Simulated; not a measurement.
Input (PBE0/def2-SVP):

Input:
```yaml
crystal:
  periodic: [false, false, false]
  atoms:
    - {symbol: H, position_ang: [0.00176448, 0.04465142, 2.06832619]}
    - {symbol: N, position_ang: [0.00115828, 0.04699724, 1.06365633]}
    - {symbol: C, position_ang: [0.01248627, 1.17970021, 0.27461977]}
    - {symbol: C, position_ang: [-0.01104728, -1.07509778, 0.27835848]}
    - {symbol: C, position_ang: [0.00689995, 0.72175500, -1.00967507]}
    - {symbol: C, position_ang: [-0.00779897, -0.68423451, -1.04633232]}
    - {symbol: H, position_ang: [0.02307408, 2.16873903, 0.69529824]}
    - {symbol: H, position_ang: [-0.02106132, -2.06057777, 0.71251336]}
    - {symbol: H, position_ang: [-0.01512498, -1.33453082, -1.90355730]}
basis:
  gaussian:
    orbitals: def2-SVP
hamiltonian:
  xc: {name: PBE0}
magnetization: {spin_polarized: true, initial_magnetization: 1}
```

Output:

```
Functional definition: PBE0
integrals: 0.03 GiB planned
1036 factors; their error is unknown
mean field: 0.37 GiB planned
mean field evaluation 1: about -5684.5819 eV, gradient 3.0e1 eV
mean field evaluation 2: about -5684.5231 eV, gradient 3.2e1 eV
mean field evaluation 4: about -5689.3714 eV, gradient 1.4e0 eV
mean field evaluation 8: about -5689.3841 eV, gradient 1.1e-1 eV
mean field evaluation 16: about -5689.3682 eV, gradient 1.9e-3 eV
mean field -5689.36820448 eV, -209.0804251222 hartree, gradient 3.2e-5 eV, S^2 0.759430; 0 other end points of the search recorded, 0 dependent functions left out
reference -5689.36822603 eV, -209.0804259144 hartree; 18, 17 occupied and 72, 73 virtual orbitals, 1036 factors
Total energy: -5689.36822603 eV, -209.0804259144 hartree
```

It need not be the lowest isomer of its formula.
